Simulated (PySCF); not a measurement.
**C5H7N: a tour of settings**

Which settings matter for C5H7N (`C#CC/C=N\C`), and how do bad ones show?

Computed with PySCF 2.14.0, with density-fitted response routines of our own, on a single molecule in the gas phase. Atoms are numbered from 0 throughout.

## Step 1: The molecule as given

13 atoms, charge 0, multiplicity 1; geometry from: GFN2-xTB.

Bonds of the start (Å): C0–C1 1.20, C1–C2 1.45, C2–C3 1.51, C3–N4 1.25, N4–C5 1.44, C0–H6 1.05, C2–H7 1.10, C2–H8 1.10, C3–H9 1.08, C5–H10 1.09, C5–H11 1.10, C5–H12 1.09.

## Step 2: Excited states and response: LC-wPBE/def2-SVPD

Job settings and geometry (Å):

```
{"job": {"kind": "uv", "xc": "LC-wPBE", "basis": "def2-SVPD", "nstates": 12, "ntriplets": 5, "tda": false, "scf": {"guess": "sap"}}, "charge": 0, "multiplicity": 1}
C      3.232604    -0.193705    -0.197960
C      2.043887    -0.329714    -0.181440
C      0.603713    -0.449764    -0.164350
C     -0.084518     0.888821    -0.296938
N     -1.319359     1.107406    -0.313542
C     -2.272851     0.039591    -0.206581
H      4.276274    -0.091693    -0.211195
H      0.286168    -0.922270     0.773473
H      0.275463    -1.100236    -0.984242
H      0.560932     1.754917    -0.390781
H     -2.321646    -0.519538    -1.144974
H     -2.036311    -0.668105     0.595010
H     -3.248747     0.484778    -0.016705
```

With the program's defaults for keys left out, this is: TDDFT LC-wPBE/def2-SVPD, vertical, gas phase, core orbitals frozen in the response.

On the command line:

```sh
> OMP_NUM_THREADS=1 python probes_run.py task.json out
```

This one command runs all jobs of the session in turn.

The log of the run:

```text
final grid: 104640 points
cycle   1  E = -245.2635104790  dE =  1.774e+00  |g| = 3.018e+00  |ddm| = 3.022e+02
cycle   2  E = -239.3158926859  dE =  5.948e+00  |g| = 5.121e+00  |ddm| = 3.003e+02
cycle   3  E = -248.8507897683  dE = -9.535e+00  |g| = 8.305e-01  |ddm| = 1.464e+01
cycle   4  E = -249.0184675635  dE = -1.677e-01  |g| = 3.390e-01  |ddm| = 3.316e+00
cycle   5  E = -249.0440133361  dE = -2.555e-02  |g| = 1.380e-01  |ddm| = 1.306e+00
cycle   6  E = -249.0485228512  dE = -4.510e-03  |g| = 5.410e-02  |ddm| = 3.838e-01
cycle   7  E = -249.0495371780  dE = -1.014e-03  |g| = 1.569e-02  |ddm| = 3.007e-01
cycle   8  E = -249.0495983230  dE = -6.115e-05  |g| = 4.672e-03  |ddm| = 7.100e-02
cycle   9  E = -249.0496036807  dE = -5.358e-06  |g| = 2.122e-03  |ddm| = 2.892e-02
cycle  10  E = -249.0496052115  dE = -1.531e-06  |g| = 5.107e-04  |ddm| = 6.901e-03
cycle  11  E = -249.0496053376  dE = -1.261e-07  |g| = 1.113e-04  |ddm| = 4.215e-03
cycle  12  E = -249.0496053560  dE = -1.840e-08  |g| = 3.390e-05  |ddm| = 1.070e-03
cycle  13  E = -249.0496053570  dE = -9.305e-10  |g| = 1.091e-05  |ddm| = 3.096e-04
converged SCF energy = -249.0496053570

Static polarisability (au): isotropic 64.117, principal 46.114 52.939 93.296

Singlet excitations
state   eV       nm        f      main configurations
  1   4.9561    250.2   0.00153   H->L 0.91
  2   6.7636    183.3   0.00006   H-1->L+5 0.29, H-2->L+3 0.21, H-1->L+4 0.15
  3   7.1148    174.3   0.00280   H-1->L+3 0.30, H-2->L+5 0.19, H-2->L+4 0.15
  4   7.1178    174.2   0.00087   H-2->L+3 0.30, H-1->L+5 0.18, H-1->L+4 0.14
  5   7.5413    164.4   0.03234   H->L+1 0.69
  6   7.9838    155.3   0.22769   H-1->L 0.47, H-3->L 0.38
  7   8.3093    149.2   0.03396   H-1->L+1 0.67, H-1->L+2 0.16
  8   8.4004    147.6   0.04591   H-2->L+1 0.34, H->L+2 0.16, H->L+4 0.14
  9   8.4535    146.7   0.02310   H->L+2 0.27, H->L+6 0.23, H->L+4 0.19
 10   8.7330    142.0   0.00284   H-2->L 0.78
 11   8.7531    141.6   0.11697   H-3->L 0.50, H-1->L 0.39
 12   8.9038    139.2   0.00527   H->L+3 0.49, H->L+8 0.12, H-2->L+3 0.09

Triplet excitations (Tamm-Dancoff, eV): 4.1140 4.8072 5.4236 6.0025 6.0053
```

It took 92 s on 1 thread, shared host.

Frontier orbitals and where they lie:

```csv
orbital,eV,atoms
HOMO−3,-11.55,"N4 30 %, C3 24 %, C5 11 %"
HOMO−2,-11.23,"C1 39 %, C0 38 %, N4 8 %"
HOMO−1,-10.79,"C0 34 %, C1 31 %, C2 9 %"
HOMO,-9.77,"N4 52 %, C3 11 %, C5 10 %"
LUMO,2.13,"C3 33 %, N4 31 %, C2 10 %"
LUMO+1,2.29,"C5 16 %, C0 15 %, C2 14 %"
LUMO+2,2.83,"C0 40 %, C5 16 %, H6 15 %"
```

With each of the 12 states as a Gaussian band of 0.4 eV half-width at 1/e, the curve within the window shown has maxima at 154 nm (ε 12,000) L/(mol cm). Beyond the last state computed it falls off for lack of states. The curve at chosen wavelengths:

nm, ε (L/mol/cm) and a bar:
```
      135       1552 ####
      141       6429 #################
      147       9148 ########################
      153      11481 ##############################
      159       9099 ########################
      165       3918 ##########
      171       1297 ###
      177        402 #
      183        116 
      189         29 
      195          6 
      201          1 
      207          0 
      212          0 
      218          2 
      224          7 
      230         18 
      236         35 
      242         51 
      248         61 
      254         60 
      260         50 
      266         37 
      272         24 
      278         14 
      284          7
```

Ground-state properties from the same run:

```csv
property,computed
dipole moment (D),1.83
polarisability (Å³),9.50
HOMO–LUMO gap (eV),11.90
−ε(HOMO) (eV),9.77
```

## Step 3: NMR shieldings: KT3/pcSseg-1

Settings changed since step 2:

```diff
@@ -1,2 +1,2 @@
-{"job": {"kind": "uv", "xc": "LC-wPBE", "basis": "def2-SVPD", "nstates": 12, "ntriplets": 5, "tda": false, "scf": {"guess": "sap"}}, "charge": 0, "multiplicity": 1}
+{"job": {"kind": "nmr", "xc": "KT3", "basis": "pcSseg-1", "pop": true, "scf": {"level_shift": 2.0, "max_cycle": 85}}, "charge": 0, "multiplicity": 1}
 C      3.232604    -0.193705    -0.197960
```

Level: GIAO KT3/pcSseg-1 NMR shielding, non-relativistic, gas phase.

The log of the run:

```text
final grid: 104640 points
cycle   1  E = -253.0648272445  dE =  8.672e-01  |g| = 1.042e+00  |ddm| = 3.225e+00
cycle   2  E = -253.2988696601  dE = -2.340e-01  |g| = 3.982e-01  |ddm| = 6.182e-01
cycle   3  E = -253.3355355773  dE = -3.667e-02  |g| = 2.627e-01  |ddm| = 2.804e-01
cycle   4  E = -253.3519448485  dE = -1.641e-02  |g| = 1.877e-01  |ddm| = 1.880e-01
cycle   5  E = -253.3603892645  dE = -8.444e-03  |g| = 1.400e-01  |ddm| = 1.296e-01
cycle   6  E = -253.3650302757  dE = -4.641e-03  |g| = 1.077e-01  |ddm| = 1.022e-01
cycle   7  E = -253.3676488762  dE = -2.619e-03  |g| = 8.663e-02  |ddm| = 8.058e-02
cycle   8  E = -253.3692785022  dE = -1.630e-03  |g| = 7.075e-02  |ddm| = 6.566e-02
cycle   9  E = -253.3703103432  dE = -1.032e-03  |g| = 5.904e-02  |ddm| = 5.271e-02
cycle  10  E = -253.3710109562  dE = -7.006e-04  |g| = 4.913e-02  |ddm| = 4.250e-02
cycle  11  E = -253.3714554848  dE = -4.445e-04  |g| = 4.295e-02  |ddm| = 3.421e-02
cycle  12  E = -253.3717600092  dE = -3.045e-04  |g| = 3.818e-02  |ddm| = 2.798e-02
cycle  13  E = -253.3719880305  dE = -2.280e-04  |g| = 3.370e-02  |ddm| = 2.209e-02
cycle  14  E = -253.3721726676  dE = -1.846e-04  |g| = 2.857e-02  |ddm| = 1.814e-02
cycle  15  E = -253.3722911392  dE = -1.185e-04  |g| = 2.578e-02  |ddm| = 1.473e-02
cycle  16  E = -253.3723796605  dE = -8.852e-05  |g| = 2.336e-02  |ddm| = 1.225e-02
cycle  17  E = -253.3724461344  dE = -6.647e-05  |g| = 2.131e-02  |ddm| = 1.008e-02
cycle  18  E = -253.3725003393  dE = -5.420e-05  |g| = 1.922e-02  |ddm| = 8.340e-03
cycle  19  E = -253.3725412662  dE = -4.093e-05  |g| = 1.743e-02  |ddm| = 7.021e-03
cycle  20  E = -253.3725742906  dE = -3.302e-05  |g| = 1.576e-02  |ddm| = 5.874e-03
cycle  21  E = -253.3726008819  dE = -2.659e-05  |g| = 1.421e-02  |ddm| = 5.147e-03
cycle  22  E = -253.3726220888  dE = -2.121e-05  |g| = 1.281e-02  |ddm| = 4.353e-03
cycle  23  E = -253.3726387624  dE = -1.667e-05  |g| = 1.156e-02  |ddm| = 3.709e-03
cycle  24  E = -253.3726517544  dE = -1.299e-05  |g| = 1.049e-02  |ddm| = 3.203e-03
cycle  25  E = -253.3726621896  dE = -1.044e-05  |g| = 9.531e-03  |ddm| = 2.800e-03
cycle  26  E = -253.3726705646  dE = -8.375e-06  |g| = 8.648e-03  |ddm| = 2.472e-03
cycle  27  E = -253.3726776550  dE = -7.090e-06  |g| = 7.793e-03  |ddm| = 2.172e-03
cycle  28  E = -253.3726832746  dE = -5.620e-06  |g| = 7.031e-03  |ddm| = 1.931e-03
cycle  29  E = -253.3726877849  dE = -4.510e-06  |g| = 6.365e-03  |ddm| = 1.678e-03
cycle  30  E = -253.3726914498  dE = -3.665e-06  |g| = 5.756e-03  |ddm| = 1.485e-03
cycle  31  E = -253.3726944119  dE = -2.962e-06  |g| = 5.201e-03  |ddm| = 1.332e-03
cycle  32  E = -253.3726968569  dE = -2.445e-06  |g| = 4.685e-03  |ddm| = 1.181e-03
cycle  33  E = -253.3726988224  dE = -1.966e-06  |g| = 4.224e-03  |ddm| = 1.054e-03
cycle  34  E = -253.3727004197  dE = -1.597e-06  |g| = 3.810e-03  |ddm| = 9.393e-04
cycle  35  E = -253.3727017017  dE = -1.282e-06  |g| = 3.440e-03  |ddm| = 8.426e-04
cycle  36  E = -253.3727027454  dE = -1.044e-06  |g| = 3.105e-03  |ddm| = 7.526e-04
cycle  37  E = -253.3727035935  dE = -8.481e-07  |g| = 2.802e-03  |ddm| = 6.748e-04
cycle  38  E = -253.3727042862  dE = -6.926e-07  |g| = 2.525e-03  |ddm| = 6.074e-04
cycle  39  E = -253.3727048448  dE = -5.587e-07  |g| = 2.279e-03  |ddm| = 5.414e-04
cycle  40  E = -253.3727052988  dE = -4.540e-07  |g| = 2.055e-03  |ddm| = 4.866e-04
cycle  41  E = -253.3727056686  dE = -3.698e-07  |g| = 1.853e-03  |ddm| = 4.380e-04
cycle  42  E = -253.3727059688  dE = -3.002e-07  |g| = 1.670e-03  |ddm| = 3.935e-04
cycle  43  E = -253.3727062150  dE = -2.462e-07  |g| = 1.504e-03  |ddm| = 3.539e-04
cycle  44  E = -253.3727064131  dE = -1.981e-07  |g| = 1.356e-03  |ddm| = 3.176e-04
cycle  45  E = -253.3727065745  dE = -1.614e-07  |g| = 1.221e-03  |ddm| = 2.868e-04
cycle  46  E = -253.3727067056  dE = -1.312e-07  |g| = 1.100e-03  |ddm| = 2.574e-04
cycle  47  E = -253.3727068119  dE = -1.063e-07  |g| = 9.915e-04  |ddm| = 2.317e-04
cycle  48  E = -253.3727068985  dE = -8.660e-08  |g| = 8.932e-04  |ddm| = 2.087e-04
cycle  49  E = -253.3727069687  dE = -7.019e-08  |g| = 8.049e-04  |ddm| = 1.873e-04
cycle  50  E = -253.3727070257  dE = -5.704e-08  |g| = 7.255e-04  |ddm| = 1.689e-04
cycle  51  E = -253.3727070720  dE = -4.625e-08  |g| = 6.538e-04  |ddm| = 1.521e-04
cycle  52  E = -253.3727071097  dE = -3.767e-08  |g| = 5.893e-04  |ddm| = 1.370e-04
cycle  53  E = -253.3727071403  dE = -3.065e-08  |g| = 5.309e-04  |ddm| = 1.234e-04
cycle  54  E = -253.3727071653  dE = -2.502e-08  |g| = 4.779e-04  |ddm| = 1.112e-04
cycle  55  E = -253.3727071856  dE = -2.030e-08  |g| = 4.305e-04  |ddm| = 1.002e-04
cycle  56  E = -253.3727072021  dE = -1.647e-08  |g| = 3.879e-04  |ddm| = 9.030e-05
cycle  57  E = -253.3727072155  dE = -1.337e-08  |g| = 3.495e-04  |ddm| = 8.132e-05
cycle  58  E = -253.3727072264  dE = -1.090e-08  |g| = 3.147e-04  |ddm| = 7.336e-05
cycle  59  E = -253.3727072352  dE = -8.879e-09  |g| = 2.833e-04  |ddm| = 6.616e-05
cycle  60  E = -253.3727072424  dE = -7.185e-09  |g| = 2.554e-04  |ddm| = 5.963e-05
cycle  61  E = -253.3727072483  dE = -5.832e-09  |g| = 2.303e-04  |ddm| = 5.361e-05
cycle  62  E = -253.3727072530  dE = -4.742e-09  |g| = 2.076e-04  |ddm| = 4.842e-05
cycle  63  E = -253.3727072569  dE = -3.856e-09  |g| = 1.872e-04  |ddm| = 4.360e-05
cycle  64  E = -253.3727072600  dE = -3.138e-09  |g| = 1.688e-04  |ddm| = 3.930e-05
cycle  65  E = -253.3727072626  dE = -2.554e-09  |g| = 1.523e-04  |ddm| = 3.546e-05
cycle  66  E = -253.3727072646  dE = -2.088e-09  |g| = 1.374e-04  |ddm| = 3.199e-05
cycle  67  E = -253.3727072663  dE = -1.696e-09  |g| = 1.239e-04  |ddm| = 2.888e-05
cycle  68  E = -253.3727072677  dE = -1.385e-09  |g| = 1.117e-04  |ddm| = 2.602e-05
cycle  69  E = -253.3727072689  dE = -1.133e-09  |g| = 1.005e-04  |ddm| = 2.353e-05
cycle  70  E = -253.3727072698  dE = -9.198e-10  |g| = 9.057e-05  |ddm| = 2.120e-05
cycle  71  E = -253.3727072705  dE = -7.502e-10  |g| = 8.159e-05  |ddm| = 1.916e-05
cycle  72  E = -253.3727072711  dE = -6.091e-10  |g| = 7.359e-05  |ddm| = 1.725e-05
cycle  73  E = -253.3727072716  dE = -4.941e-10  |g| = 6.635e-05  |ddm| = 1.557e-05
cycle  74  E = -253.3727072720  dE = -4.030e-10  |g| = 5.984e-05  |ddm| = 1.405e-05
cycle  75  E = -253.3727072724  dE = -3.280e-10  |g| = 5.396e-05  |ddm| = 1.266e-05
cycle  76  E = -253.3727072726  dE = -2.682e-10  |g| = 4.869e-05  |ddm| = 1.145e-05
cycle  77  E = -253.3727072728  dE = -2.170e-10  |g| = 4.393e-05  |ddm| = 1.033e-05
cycle  78  E = -253.3727072730  dE = -1.795e-10  |g| = 3.963e-05  |ddm| = 9.327e-06
cycle  79  E = -253.3727072732  dE = -1.444e-10  |g| = 3.575e-05  |ddm| = 8.409e-06
cycle  80  E = -253.3727072733  dE = -1.185e-10  |g| = 3.224e-05  |ddm| = 7.607e-06
cycle  81  E = -253.3727072734  dE = -9.680e-11  |g| = 2.908e-05  |ddm| = 6.861e-06
level shift removed, Fock matrix diagonalised once more
converged SCF energy = -253.3727072734

GIAO shielding tensors (ppm)
atom      isotropic    diamagn.    paramagn.     s11        s22        s33       span
  0 C      119.443     254.075    -134.632     50.202     51.242    256.885    206.683
  1 C      109.114     253.716    -144.602     14.666     22.872    289.804    275.137
  2 C      162.929     255.224     -92.294    157.754    162.939    168.095     10.341
  3 C       28.941     253.247    -224.306    -60.878     48.739     98.962    159.840
  4 N      -89.858     325.562    -415.420   -420.967   -106.604    257.997    678.964
  5 C      145.905     248.726    -102.821    128.551    134.311    174.853     46.301
  6 H       30.219      35.285      -5.066     25.141     25.220     40.296     15.154
  7 H       28.451      30.450      -1.998     23.132     29.198     33.023      9.891
  8 H       28.795      29.819      -1.024     23.538     29.619     33.227      9.689
  9 H       24.087      30.969      -6.882     21.171     23.693     27.398      6.227
 10 H       28.735      29.747      -1.012     25.400     27.876     32.928      7.528
 11 H       28.766      31.127      -2.361     25.190     28.738     32.370      7.180
 12 H       27.712      28.096      -0.383     24.418     27.131     31.588      7.170
```

Run time: 3.4 min. Hardware: 1 thread, shared host.

Despite a large level shift, the SCF converged in 81 cycles.

The references, computed at this level on geometries of the same kind, shield at (ppm): 1H TMS 31.76, 13C TMS 184.7, 15N NH3 264.4. Their shielding less the atom's gives the shift. The references are single molecules in the gas phase, so shifts against H2O, NH3, PH3, H3PO4 or CFCl3 are not on the usual liquid scales and can be off by tens of ppm. Atoms listed in one row are averaged.

```csv
atoms,environment,σ (ppm),δ (ppm)
C3,C=N carbon,28.9,155.8
C1,alkyne carbon,109.1,75.6
C0,terminal alkyne carbon,119.4,65.3
C5,methyl carbon bonded to N,145.9,38.8
C2,propargylic sp3 CH2,162.9,21.8
H9,hydrogen on a C=N carbon,24.09,7.67
"H10, H11, H12",hydrogen on a methyl carbon bonded to N,28.40,3.36
"H7, H8",hydrogen on a propargylic sp3 CH2,28.62,3.14
H6,hydrogen on a terminal alkyne carbon,30.22,1.54
N4,imine nitrogen,-89.9,354.3
```

Charges from the same density, by scheme (e):

```csv
atoms,Mulliken,IAO,Hirshfeld,ESP fit
C0,-0.38,-0.25,-0.12,-0.41
C1,0.29,-0.03,-0.04,-0.03
C2,-0.15,-0.31,-0.04,-0.24
C3,0.10,0.04,0.05,0.50
N4,-0.41,-0.26,-0.15,-0.62
C5,-0.02,-0.30,-0.05,0.25
```

Mayer bond orders: C0–C1 2.29, C1–C2 1.12, C2–C3 0.97, C3–N4 1.99, N4–C5 1.00.

(Continued in part 2 of 2.)
